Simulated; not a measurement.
One start relaxed at several levels (unnamed code in def2-TZVP; correlated levels with the program's default frozen cores; PBE unrestricted, r2SCAN unrestricted, B3LYP (VWN5) unrestricted, PBE0 unrestricted, CCSD(T) unrestricted): BH, multiplicity 1.

```xyz
2

B      0.6093    -0.0088     0.0007
H     -0.6093     0.0088    -0.0007
```
Charge 0, spin multiplicity 1.

CCSD(T) started from a stationary point reached with PBE0/def2-TZVP. Bonds are judged by distance (1.2 times the sum of covalent radii, 1.32 for bridging hydrogen, 1.5 where pieces are held stiffly; atoms across a flat four-ring of two O, N, S or halogen bridges, and doubly bridged s-block atoms, are not joined).

The multiplicity alone is fixed; the levels may sit in different spatial states.

```
level         first stationary point  lowering from it (kcal/mol)  final structure  point group  B–H bonds (Å)  lowest mode (cm⁻¹)  rough cost (core-s, shared machine)
------------  ----------------------  ---------------------------  ---------------  -----------  -------------  ------------------  -----------------------------------
PBE                          minimum                          0.0       same bonds          C∞v          1.247                2256                                    6
r2SCAN                       minimum                          0.0       same bonds          C∞v          1.230                2373                                   10
B3LYP (VWN5)                 minimum                          0.0       same bonds          C∞v          1.232                2347                                    8
PBE0                         minimum                          0.0       same bonds          C∞v          1.234                2355                                    7
CCSD(T)                      minimum                          0.0       same bonds          C∞v            [?]                 [?]        30 (from a pre-relaxed start)
```

Q: Estimate the withheld CCSD(T) entries.

A: 
- CCSD(T), B–H bonds (Å): 1.236
- CCSD(T), lowest mode (cm⁻¹): 2368

No other multiplicity that converged ends lower.
PBE: <S²> is 0.16 against 0.00 for a pure state.
r2SCAN: With <S²> = 0.39, this M_S = 0 solution mixes singlet and triplet and is not a pure singlet.
B3LYP (VWN5): At the end point <S²> = 0.06.
PBE0: <S²> is 0.22 against 0.00 for a pure state.
CCSD(T): With <S²> = 0.47 for the reference, this M_S = 0 solution mixes singlet and triplet and is not a pure singlet.
CCSD(T): The T1 diagnostic is 0.156, a warning sign for a single-reference method.
